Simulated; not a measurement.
Input file:

```yaml
crystal:
  periodic: [false, false, false]
  atoms:
    - {symbol: S, position_ang: [0.000000, 0.000000, 0.000000]}
    - {symbol: Na, position_ang: [0.000000, 0.000000, 2.855900]}
basis:
  gaussian: {orbitals: cc-pVDZ}
total_charge: 1
magnetization: {spin_polarized: false, initial_magnetization: 2}
correlation: {method: bccd, electrons: valence, diis_vectors: 2}
accuracy: high
output: {forces: true}
```

```sh
$ dft run in.yaml --threads 1 --pin off --events-out ev --progress --plain --max-ram 2393MiB
```

Output:

```
685 factors; integrals over basis functions are off by at most 4.0e-9 eV
mean field evaluation 1: about -15215.7197 eV, gradient 9.8e0 eV
mean field evaluation 2: about -15215.7309 eV, gradient 9.8e0 eV
mean field evaluation 4: about -15216.0853 eV, gradient 5.1e-1 eV
mean field evaluation 8: about -15216.0865 eV, gradient 2.2e-4 eV
mean field evaluation 16: about -15216.0840 eV, gradient 5.1e-1 eV
mean field evaluation 32: about -15215.6287 eV, gradient 3.7e-1 eV
mean field evaluation 64: about -15215.5844 eV, gradient 3.0e-1 eV
mean field evaluation 96: about -15216.0786 eV, gradient 8.7e-1 eV
mean field -15216.08645374 eV, -559.1808633411 hartree, gradient 6.7e-8 eV, S^2 2.000000; 7 other end points of the search recorded, 0 dependent functions left out
mean field evaluation 128: about -15216.0791 eV, gradient 9.7e-1 eV
determinant -15216.08645374 eV, -559.1808633411 hartree, with singles and doubles -15219.06085134 eV, -559.2901704369 hartree
determinant -15215.58546497 eV, -559.1624523434 hartree, with singles and doubles -15218.55743251 eV, -559.2716701359 hartree
determinant -15216.08645374 eV, -559.1808633411 hartree, with singles and doubles -15219.06240773 eV, -559.2902276332 hartree
determinant -15215.58546497 eV, -559.1624523434 hartree, with singles and doubles -15218.55851335 eV, -559.2717098561 hartree
6 core orbitals not correlated: weight in the atoms' cores, before any rotation towards them, 1.000 or more for the frozen orbitals, at most 0.000 for the correlated occupied ones
reference -15216.08645374 eV, -559.1808633411 hartree; 8, 6 occupied and 22, 24 virtual orbitals, 685 factors
second order -2.40030228 eV of doubles, -0.08131974 eV of singles
cycle   1  -2.97832278 eV  change   -2.4e-3 eV  update   9.1e-4
cycle   2  -2.97784458 eV  change    4.8e-4 eV  update   3.8e-4
cycle   3  -2.97773812 eV  change    1.1e-4 eV  update   1.3e-4
cycle   4  -2.97773582 eV  change    2.3e-6 eV  update   5.0e-5
cycle   5  -2.97774209 eV  change   -6.3e-6 eV  update   1.7e-5
cycle   6  -2.97774257 eV  change   -4.8e-7 eV  update   6.4e-6
cycle   7  -2.97774104 eV  change    1.5e-6 eV  update   2.7e-6
cycle   8  -2.97774031 eV  change    7.3e-7 eV  update   1.1e-6
cycle   9  -2.97773991 eV  change    4.0e-7 eV  update   4.8e-7
cycle  10  -2.97773980 eV  change    1.1e-7 eV  update   2.3e-7
cycle  11  -2.97773976 eV  change    3.6e-8 eV  update   1.3e-7
cycle  12  -2.97773974 eV  change    2.2e-8 eV  update   8.1e-8
cycle  13  -2.97773976 eV  change   -2.1e-8 eV  update   4.9e-8
cycle  14  -2.97773981 eV  change   -5.0e-8 eV  update   2.9e-8
cycle  15  -2.97773981 eV  change    1.7e-9 eV  update   1.7e-8
cycle  16  -2.97773978 eV  change    2.4e-8 eV  update   1.1e-8
cycle  17  -2.97773968 eV  change    1.1e-7 eV  update   3.6e-8
cycle  18  -2.97773966 eV  change    1.5e-8 eV  update   1.1e-8
cycle  19  -2.97773966 eV  change    1.4e-9 eV  update   2.8e-9
cycle  20  -2.97773966 eV  change   7.1e-11 eV  update   1.1e-9
the calculation of the forces begins
Total energy: -15219.06419340 eV, -559.2902932552 hartree
Atom 0 at     0.000000     0.000000     0.000000 Å, force     0.000000    -0.000000    -0.206285 eV/Å
Atom 1 at     0.000000     0.000000     2.855900 Å, force    -0.000000     0.000000     0.206285 eV/Å
Dipole moment:     0.000000    -0.000000     1.394215 e Å
```

Forces (eV/Å):
```
S    0.000  0.000 -0.206
Na   0.000  0.000  0.206
```

Ran on 1 thread of Arm Neoverse V1, shared host: 7 s wall, 0.15 GiB peak host memory.
